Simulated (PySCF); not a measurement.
# SiO2 (silicon dioxide molecule) at QCISD(T)/STO-3G

Aim: the energy change on altering one bond length of SiO2 (silicon dioxide molecule) at QCISD(T)/STO-3G, from 2 runs. 

Program for the calculation: PySCF 2.14.0.

7 further runs of the same task are left out: 7 set aside as unsound or not needed.

### 1 The structure to begin with

SiO2: 3 atoms, total charge 0, spin state singlet. As SMILES, `O=[Si]=O`. The shape is that of a PBE0-D4/def2-TZVP optimisation.

Bond lengths: O1–Si2 1.506 Å, Si2–O3 1.506 Å. Angles: O1–Si2–O3 180.0°.

### 2 The energy at QCISD(T)/STO-3G

Contents of run.py:

```python
from pyscf import gto, cc

mol = gto.M(
    atom=[
    ('O', (0.697730, 1.229600, 0.518760)),
    ('Si', (-0.000010, 0.000000, -0.000000)),
    ('O', (-0.697730, -1.229610, -0.518760)),
],
    max_memory=1860,
    spin=0,
    verbose=3,
    basis='sto-3g',
)

mf = mol.RHF()
mf.conv_tol = 1e-10
mf.kernel()
if not mf.converged:
    mf = mf.newton().run(mf.mo_coeff, mf.mo_occ)

mycc = cc.QCISD(mf, frozen=7)
mycc.kernel()
e_t = mycc.qcisd_t()
etot = mycc.e_tot + e_t
print(f'total energy: {etot:.8f} hartree')
```

The run is started by

```console
$ OMP_NUM_THREADS=1 python run.py
```

Output:

```text
converged SCF energy = -433.136469636082
E(QCISD) = -433.3445226458603  E_corr = -0.2080530097779818
QCISD(T) correction = -0.0291634555163552
total energy: -433.37368610 hartree
```

It took 0.89 s on 1 thread of Arm Neoverse V1, shared host; peak memory 0.12 GiB.

### 3 The distorted shape at the same level

Contents of run.py:

```python
from pyscf import gto, cc

mol = gto.Mole()
mol.atom = [
    ('O', (1.255922, 2.213280, 0.933768)),
    ('Si', (-0.000010, 0.000000, -0.000000)),
    ('O', (-0.697730, -1.229610, -0.518760)),
]
mol.max_memory = 1860
mol.basis = 'sto-3g'
mol.verbose = 3
mol.build()

mf = mol.RHF()
mf.conv_tol = 1e-10
mf.kernel()
if not mf.converged:
    mf = mf.newton().run(mf.mo_coeff, mf.mo_occ)

mycc = cc.QCISD(mf, frozen=7)
mycc.kernel()
e_t = mycc.qcisd_t()
e_final = mycc.e_tot + e_t
print('E = %.10f Eh' % e_final)
```

The run is started by

```console
$ OMP_NUM_THREADS=1 python run.py
```

Output:

```text
converged SCF energy = -433.068279066482
E(QCISD) = -433.2507917793055  E_corr = -0.1825127128232259
QCISD(T) correction = -0.00806212298263935
E = -433.2588539023 Eh
```

Wall time 1.2 s (1 thread of Arm Neoverse V1, shared host); peak memory 0.12 GiB.

### 4 Summary of results

At QCISD(T)/STO-3G, 7 core orbitals frozen:

| quantity | value |
| --- | --- |
| first shape: total energy | -433.37369 Eh |
| first shape: dipole moment (Hartree–Fock density) | 0.00 D |
| first shape: HOMO energy (Hartree–Fock orbitals) | -7.80 eV |
| first shape: LUMO energy (Hartree–Fock orbitals) | 8.03 eV |
| first shape: HOMO–LUMO gap (Hartree–Fock orbitals) | 15.84 eV |
| first shape: correlation energy (7 core orbitals frozen) | -237.2 mEh |
| first shape: (T) correction | -29.16 mEh |
| first shape: T1 diagnostic | 0.043 |
| distorted shape: total energy | -433.25885 Eh |
| distorted shape: dipole moment (Hartree–Fock density) | 1.25 D |
| distorted shape: HOMO energy (Hartree–Fock orbitals) | -8.17 eV |
| distorted shape: LUMO energy (Hartree–Fock orbitals) | 6.85 eV |
| distorted shape: HOMO–LUMO gap (Hartree–Fock orbitals) | 15.02 eV |
| distorted shape: correlation energy (7 core orbitals frozen) | -190.6 mEh |
| distorted shape: (T) correction | -8.06 mEh |
| distorted shape: T1 diagnostic | 0.035 |
| energy change with the O1–Si2 bond stretched from 1.506 to 2.711 Å | 3.125 eV |

What this shows: With the O1–Si2 bond stretched from 1.506 to 2.711 Å the energy rises by 3.12 eV (72 kcal/mol). The first shape isn't relaxed at this level, so the change isn't measured from a minimum. A restricted reference can't describe the breaking bond well at this length. The minimal basis adds a large error of its own. The T1 diagnostic (first shape) of 0.043 is above the customary mark for such species, so a single reference may not serve. The triples (first shape) make up 12.3 % of the correlation energy. The T1 diagnostic (distorted shape) of 0.035 is above the customary mark for such species, so a single reference may not serve. The triples (distorted shape) make up 4.2 % of the correlation energy.
